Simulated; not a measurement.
Input for the program: U-CCSD(T)/def2-TZVPP on ClO, 2S+1 = 2, a spin state set in the input, which need not be the lowest, a point of a bond scan (R = 1.562 Å).

Input:
```yaml
crystal:
  periodic: [false, false, false]
  atoms:
    - {symbol: O, position_ang: [0.00000000, 0.00000000, 0.00000000]}
    - {symbol: Cl, position_ang: [0.00000000, 0.00000000, 1.56160400]}
basis:
  gaussian:
    orbitals: def2-TZVPP
magnetization: {spin_polarized: true, initial_magnetization: 1}
correlation: {method: ccsd_t, electrons: valence}
output: {orbitals: {seedname: ./end}}
```

The head of its log:

```
Functional definition: HF
[...]
integrals: 0.07 GiB planned
457 factors; integrals over basis functions are off by at most 9.7e-4 eV
mean field: 0.12 GiB planned
mean field evaluation 1: about -14536.7988 eV, gradient 1.9e1 eV
mean field evaluation 2: about -14536.8028 eV, gradient 1.9e1 eV
mean field evaluation 4: about -14538.6633 eV, gradient 3.3e0 eV
mean field evaluation 8: about -14539.0638 eV, gradient 2.0e-1 eV
mean field evaluation 16: about -14538.6597 eV, gradient 3.3e0 eV
mean field evaluation 32: about -14539.0642 eV, gradient 5.0e-1 eV
mean field evaluation 64: about -14534.2016 eV, gradient 7.7e-2 eV
mean field evaluation 96: about -14537.6323 eV, gradient 9.4e0 eV
mean field -14539.06443749 eV, -534.3007631459 hartree, gradient 3.5e-6 eV, S^2 0.768437; 2 other end points of the search recorded, 0 dependent functions left out
6 core orbitals not correlated
reference -14539.06443749 eV, -534.3007631459 hartree; 7, 6 occupied and 60, 61 virtual orbitals, 457 factors
```

Task: Predict the final total energy.

Result: -534.7331 hartree (reference determinant -534.3008, T1 diagnostic 0.038).
